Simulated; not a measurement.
Input file for the program: R-wB97M-V/def2-TZVPPD on H2O (SMILES O). Files ending in .json are basis or fitting sets from the Basis Set Exchange.

Input:
```yaml
crystal:
  periodic: [false, false, false]
  atoms:
    - {symbol: O, position_ang: [0.94141999, 0.08063314, 2.47672263]}
    - {symbol: H, position_ang: [0.57033749, -0.79574738, 2.65206878]}
    - {symbol: H, position_ang: [0.30577096, 0.73560710, 2.79757694]}
basis:
  gaussian:
    orbitals: def2-TZVPPD.json
hamiltonian:
  xc: {name: wB97M-V}
scf: {lower_state_search: off}
```

The log:

```
WARN dft: RAYON_NUM_THREADS=1 ignored (pool sized by the plan → 1); use --threads N
Functional definition: wB97M-V
these checks for a lower state are left out or cut short: stability, starts, cluster_reference, orbital_swaps, neighbouring_geometries, increment
integrals: 0.01 GiB planned
302 factors; their error is unknown
integrals: 0.04 GiB planned
104 factors; integrals over basis functions are off by at most 3.0e-5 eV
mean field: 0.16 GiB planned
mean field evaluation 1: about -2076.7661 eV, gradient 4.4e1 eV
mean field evaluation 2: about -2075.9878 eV, gradient 5.1e1 eV
mean field evaluation 4: about -2079.9284 eV, gradient 2.9e-1 eV
mean field evaluation 8: about -2079.9311 eV, gradient 2.1e-2 eV
mean field -2079.93109848 eV, -76.4360580413 hartree, gradient 5.2e-6 eV, S^2 0.000000; 0 other end points of the search recorded, 0 dependent functions left out
reference -2079.93114600 eV, -76.4360597874 hartree; 5, 5 occupied and 69, 69 virtual orbitals, 302 factors
Total energy: -2079.93114600 eV, -76.4360597874 hartree
Checks for a lower state left out: stability, starts, cluster_reference, orbital_swaps, neighbouring_geometries, increment
```

The run converged.

Cost: about 1.3 core-seconds (a rough figure).
